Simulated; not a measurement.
Program: an electronic-structure code.

Input:

```yaml
crystal:
  periodic: [false, false, false]
  atoms:
    - { symbol: C, position_ang: [-0.847581, -0.141781, -0.770325] }
    - { symbol: O, position_ang: [0.246985, 0.728145, -0.537403] }
    - { symbol: C, position_ang: [1.008421, 0.484933, 0.536191] }
    - { symbol: "N", position_ang: [0.953564, -0.396803, 1.428106] }
    - { symbol: F, position_ang: [1.960737, 1.402796, 0.561492] }
    - { symbol: H, position_ang: [-1.340215, 0.215559, -1.682733] }
    - { symbol: H, position_ang: [-0.506497, -1.180225, -0.92299] }
    - { symbol: H, position_ang: [-1.565934, -0.112771, 0.067027] }
    - { symbol: H, position_ang: [0.179019, -1.046253, 1.303535] }
basis:
  gaussian: { orbitals: def2-SVP }
hamiltonian:
  xc: b3lyp
  dispersion: d4
neb:
  order_check: false
  images: 9
  f_tol: 0.03
  max_iterations: 8
  optimiser: cg
  climbing: true
  final_atoms:
    - { symbol: C, position_ang: [-1.06693624, -0.10243032, -0.76386971] }
    - { symbol: O, position_ang: [0.11792721, 0.67879347, -0.62235669] }
    - { symbol: C, position_ang: [0.92320147, 0.34219848, 0.37093328] }
    - { symbol: "N", position_ang: [0.74006944, -0.59286725, 1.19067622] }
    - { symbol: F, position_ang: [1.97373823, 1.16732739, 0.35962172] }
    - { symbol: H, position_ang: [-1.60148236, 0.31106608, -1.6277841] }
    - { symbol: H, position_ang: [1.50194581, -0.65667953, 1.86593478] }
    - { symbol: H, position_ang: [-1.68554503, -0.0339325, 0.14365344] }
    - { symbol: H, position_ang: [-0.81441952, -1.15987583, -0.93390894] }
  initial_path: idpp
```

Launched with:

```bash
$ dft run input.yaml --threads 2 --pin off --max-ram 3072MiB --backend cpu --events-out ev --progress --plain --runs-dir out
```

Question: What does the program answer?

Answer: The input was rejected before any iteration.

```
Error: YAML parse error: error: line 23 column 14: unknown variant `cg`, expected one of quadratic_models, fire, lbfgs
  --> <input>:23:14
   |
21 |   f_tol: 0.03
22 |   max_iterations: 8
23 |   optimiser: cg
   |              ^ unknown variant `cg`, expected one of quadratic_models, fire, lbfgs
24 |   climbing: true
25 |   final_atoms:
```

The B3LYP-D4/def2-SVP path search behind this (9 atoms in its input) lasted 0.04 s of wall time on 2 threads of Intel Xeon Platinum 8488C (Sapphire Rapids). The host was shared, and the program was a development build.
